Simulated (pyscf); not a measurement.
cyclic C₃H₄ (SMILES C1=CC1) → :HC–CH=CH₂ [singlet] (ring opening; singlet surface; C–C broken, none formed). Structures and frequencies: ωB97X-D3(BJ)/def2-SVP in PySCF. Correlated levels are frozen-core, on RHF or UHF. ΔMP2 is the change of the MP2 total energy from the triple- to the quadruple-zeta basis. Energies in kJ/mol from the reactant's lowest minimum found.

```csv
level,barrier,reaction energy
ωB97X-D3(BJ)/def2-TZVP,(withheld),+173.3
B3LYP-D3(BJ)/def2-TZVP,155.8,+154.6
PBE0-D3(BJ)/def2-TZVP,179.0,+182.7
M06-2X/def2-TZVP,189.2,+189.4
MP2/def2-QZVPP,193.1,+195.8
CCSD/def2-TZVPP,167.6,+162.1
CCSD(T)/def2-TZVPP + ΔMP2(QZVPP),(withheld),(withheld)
```

Fill in the missing entries.


- ωB97X-D3(BJ)/def2-TZVP, barrier: 174.8
- CCSD(T)/def2-TZVPP + ΔMP2(QZVPP), barrier: 166.7
- CCSD(T)/def2-TZVPP + ΔMP2(QZVPP), reaction energy: +164.4

At PBE0-D3(BJ), MP2 and, barely, M06-2X the saddle geometry lies under the product side: in single points on another level's saddle the reverse barrier vanishes, and the forward threshold there is about the reaction energy. :HC–CH=CH₂ [singlet] is an excited spin state, 36.7 kJ/mol over the triplet at ωB97X-D3(BJ). cyclic C₃H₄ (SMILES C1=CC1) lies 93.4 kJ/mol over its isomer H₂C=C=CH₂ (electronic energy, ωB97M-D3(BJ)). :HC–CH=CH₂ [singlet] lies 259.0 kJ/mol over its isomer H₂C=C=CH₂ (electronic energy, ωB97M-D3(BJ)). One saddle was located; it need not be the lowest between these sides. The restricted singlet of the carbene product is unstable towards spin polarisation, as is usual where a triplet lies low; its energy is less safe. The CCSD(T) − MP2 part came from the unnamed code, without density fitting, on the same reference.
